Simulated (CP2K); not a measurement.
# AM1 run of C2H4Si (ethynylsilane)

What is the vertical ionisation energy of C2H4Si (ethynylsilane) at AM1? 

The results are computed with CP2K 2026.2.

8 further runs of the same task are left out: 6 that didn't finish, 2 set aside as unsound or not needed.

## (1) Starting point

The species is C2H4Si (7 atoms), meant as a singlet with charge 0. As SMILES, `C#C[SiH3]`. The shape is that of a PBE0-D4/def2-TZVP optimisation.

Bond lengths: C1–C2 1.206 Å, C2–Si3 1.823 Å, C1–H4 1.066 Å, Si3–H5 1.483 Å, Si3–H6 1.483 Å, Si3–H7 1.483 Å. Angles: C1–C2–Si3 180.0°, C2–C1–H4 180.0°, C2–Si3–H5 109.3°, C2–Si3–H6 109.3°, C2–Si3–H7 109.3°, H5–Si3–H6 109.6°, H5–Si3–H7 109.6°, H6–Si3–H7 109.6°.

## (2) A single-point energy at AM1

molecule.xyz

```xyz
7

C     -0.580700    -1.871400     0.172200
C     -0.218500    -0.726500     0.062400
Si     0.329800     1.004300    -0.103800
H     -0.901000    -2.883500     0.269300
H     -0.094500     1.528300    -1.425000
H     -0.281700     1.818100     0.974900
H      1.807900     1.062900     0.004400
```

molecule.inp

```
&GLOBAL
   PROJECT molecule
   RUN_TYPE ENERGY
   PRINT_LEVEL MEDIUM
&END

&FORCE_EVAL
   METHOD QUICKSTEP
   &DFT
      CHARGE 0
      MULTIPLICITY 1
      &QS
         METHOD AM1
         EPS_DEFAULT 1.0E-10
         &SE
            &COULOMB
               CUTOFF [angstrom] 50
               RC_RANGE [angstrom] 0
            &END
            &EXCHANGE
               CUTOFF [angstrom] 50
               RC_RANGE [angstrom] 0
            &END
         &END
      &END
      &POISSON
         PERIODIC NONE
         POISSON_SOLVER ANALYTIC
      &END
      ! self-consistent field
      &SCF
         SCF_GUESS ATOMIC
         EPS_SCF 1.0E-07
         MAX_SCF 40
         &OT ON
            MINIMIZER DIIS
            PRECONDITIONER FULL_ALL
         &END
         &OUTER_SCF
            EPS_SCF 1.0E-07
            MAX_SCF 8
         &END
      &END
      &PRINT
         &MOMENTS
            PERIODIC F
            REFERENCE COM
            MAX_MOMENT 1
         &END
         &MO_CUBES
            NLUMO 1
            NHOMO -1
            WRITE_CUBE F
         &END
         &HIRSHFELD OFF
         &END
      &END
   &END
   &SUBSYS
      &CELL
         ABC [angstrom] 14.7 16.7 14.4
         PERIODIC NONE
      &END
      &TOPOLOGY
         COORD_FILE_NAME molecule.xyz
         COORD_FILE_FORMAT XYZ
         &CENTER_COORDINATES
         &END
      &END
   &END
&END
```

On the command line:

```
$ OMP_NUM_THREADS=1 cp2k.psmp -i molecule.inp > molecule.out 2>&1
```

Log, shortened:

```text
CP2K| version string:                                       CP2K version 2026.2
[...]
 GLOBAL| Method name                                                        CP2K
[...]
 GLOBAL| Run type                                                         ENERGY
[...]
                             - Atoms:                                          7
[...]
                             - Spherical basis functions:                     16
[...]
 Number of electrons:                                                         16
[...]
     1 OT DIIS     0.15E+00    0.0     0.52112830       -10.8971760973 -1.09E+01
[...]
    11 OT DIIS     0.15E+00    0.0     0.00000004       -14.4434126886 -1.06E-12
  *** SCF run converged in    11 steps ***
  Core-core repulsion energy [eV]:                            621.19781778525214
  Core Hamiltonian energy [eV]:                              -582.57618407225016
  Two-electron integral energy [eV]:                         -863.29376116139440
  Electronic energy [eV]:                                   -1014.22306465294730
  Total energy [eV]:                                         -393.02524686769516
  Atomic reference energy [eV]:                               394.77768077907558
  Heat of formation [kcal/mol]:                                40.41208923747131
[...]
 SE_DIPOLE| Moment [Debye]          0.04180532       0.13372739      -0.01279475
 SE_DIPOLE| Derivative [a.u.]       0.00000000       0.00000000       0.00000000
 *** WARNING in qs_scf_post_se.F:140 :: Printing of MO cube files not ***
 *** implemented for Semi-Empirical method.                           ***
 ENERGY| Total FORCE_EVAL ( QS ) energy [hartree]            -14.443412688583271
[...]
```

It took 0.64 s on 1 thread of Arm Neoverse V1, shared host.

## (3) The doublet cation, same level

molecule.xyz is that of step 2.

gas.inp

```
&GLOBAL
  PROJECT gas
  RUN_TYPE ENERGY
  PRINT_LEVEL MEDIUM
&END

&FORCE_EVAL
  METHOD Quickstep
  &DFT
    CHARGE 1
    MULTIPLICITY 2
    UNRESTRICTED_KOHN_SHAM T
    &QS
      METHOD AM1
      EPS_DEFAULT 1.0E-10
      &SE
        &COULOMB
          CUTOFF [angstrom] 50
          RC_RANGE [angstrom] 0
        &END
        &EXCHANGE
          CUTOFF [angstrom] 50
          RC_RANGE [angstrom] 0
        &END
      &END
    &END
    &POISSON
      PERIODIC NONE
      POISSON_SOLVER ANALYTIC
    &END
    &SCF
      SCF_GUESS ATOMIC
      EPS_SCF 1.0E-07
      MAX_SCF 40
      &OT ON
        MINIMIZER DIIS
        PRECONDITIONER FULL_ALL
      &END
      &OUTER_SCF
        EPS_SCF 1.0E-07
        MAX_SCF 8
      &END
    &END
    &PRINT
      &MOMENTS
        PERIODIC F
        REFERENCE COM
        MAX_MOMENT 1
      &END
      &MO_CUBES
        NLUMO 1
        NHOMO -1
        WRITE_CUBE F
      &END
      &HIRSHFELD OFF
      &END
    &END
  &END
  &SUBSYS
    &CELL
      ABC [angstrom] 14.7 16.7 14.4
      PERIODIC NONE
    &END
    &TOPOLOGY
      COORD_FILE_NAME molecule.xyz
      COORD_FILE_FORMAT XYZ
      &CENTER_COORDINATES
      &END
    &END
  &END
&END
```

On the command line:

```
$ OMP_NUM_THREADS=1 cp2k.psmp -i gas.inp > gas.out 2>&1
```

Log, shortened:

```text
CP2K| version string:                                       CP2K version 2026.2
[...]
 GLOBAL| Method name                                                        CP2K
[...]
 GLOBAL| Run type                                                         ENERGY
[...]
                             - Atoms:                                          7
[...]
                             - Spherical basis functions:                     16
[...]
 Number of electrons:                                                          8
[...]
     1 OT DIIS     0.15E+00    0.0     0.27393611       -10.5665566846 -1.06E+01
[...]
    27 OT DIIS     0.15E+00    0.0     0.00000005       -14.0481307845 -2.46E-09
  *** SCF run converged in    27 steps ***
  Core-core repulsion energy [eV]:                            621.19781778525214
  Core Hamiltonian energy [eV]:                              -553.91876367978909
  Two-electron integral energy [eV]:                         -899.09626670107764
  Electronic energy [eV]:                                   -1003.46689703032780
  Total energy [eV]:                                         -382.26907924507577
  Atomic reference energy [eV]:                               394.77768077907558
  Heat of formation [kcal/mol]:                               288.45522683922155
[...]
 SE_DIPOLE| Moment [Debye]          1.05515731       2.69732678       0.16724915
 SE_DIPOLE| Derivative [a.u.]       0.00000000       0.00000000       0.00000000
 *** WARNING in qs_scf_post_se.F:140 :: Printing of MO cube files not ***
 *** implemented for Semi-Empirical method.                           ***
 ENERGY| Total FORCE_EVAL ( QS ) energy [hartree]            -14.048130784534578
[...]
```

Wall time 1.8 s (1 thread of Arm Neoverse V1, shared host).

## (4) Outcome

At AM1:

```
                                          quantity           value
                      singlet C2H4Si: total energy    -14.44341 Eh
                     singlet C2H4Si: dipole moment          0.14 D
                 singlet C2H4Si: heat of formation   40.4 kcal/mol
                      doublet cation: total energy    -14.04813 Eh
                 doublet cation: heat of formation  288.5 kcal/mol
vertical ionisation energy (to the doublet cation)       10.756 eV
```

What this shows: Removing an electron at fixed nuclei costs 10.76 eV (1038 kJ/mol).
